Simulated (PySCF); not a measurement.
**SMILES N[C@]12CC[C@H]1C2, C$_{5}$H$_{9}$N**

Cartesian coordinates in Å; atom numbers follow the order of the lines, from 1:
```xyz
15

N     1.1512    1.0688    1.2534
C     0.4617    0.3010    0.2788
C    -0.6001    0.8018   -0.7140
C    -1.3675   -0.5230   -0.5200
C    -0.2992   -0.9922    0.4595
C     1.0327   -0.9858   -0.2326
H     0.5119    1.6460    1.7893
H     1.8494    1.6683    0.8260
H    -0.2383    1.0062   -1.7221
H    -1.1511    1.6685   -0.3512
H    -2.3449   -0.3858   -0.0625
H    -1.4752   -1.1384   -1.4133
H    -0.4838   -1.5741    1.3463
H     1.8600   -1.3812    0.3363
H     1.0888   -1.1721   -1.2958
```

Level of theory: TDDFT CAM-B3LYP/aug-cc-pVDZ circular dichroism and optical rotation, one conformer, gas phase (PySCF). Geometry: GFN2-xTB.

The molecule is flexible and this is one conformer; a measurement averages over conformers.

Question: Draw the ECD and absorption spectra from the lowest 12 states, each a Gaussian of half-width 0.25 eV at 1/e height.

Answer: 
```
E (eV)  λ (nm)  Δε (L mol⁻¹ cm⁻¹)  ε (L mol⁻¹ cm⁻¹)
  5.23     237              -0.12              39.7
  5.38     231              -0.93               305
  5.53     224              -3.49              1140
  5.68     218              -6.35              2080
  5.83     213              -5.64              1850
  5.98     207              -2.44               801
  6.13     202              -0.55               225
  6.28     198              +0.05               396
  6.43     193              +0.26              1280
  6.58     189              -1.40              2210
  6.73     184              -3.79              2060
  6.88     180              -1.69              1620
  7.03     176              +2.52              2320
  7.18     173              +3.11              3540
  7.33     169              +4.86              4160
```
Δε uses R in velocity form, ε uses f in length form. Only the states computed contribute, so the short-wavelength end is incomplete.

The PySCF run behind this (15 atoms in its input) needed 58 s of wall time on one thread of Arm Neoverse V1, with a peak memory of 0.94 GiB. The host was shared with other jobs.
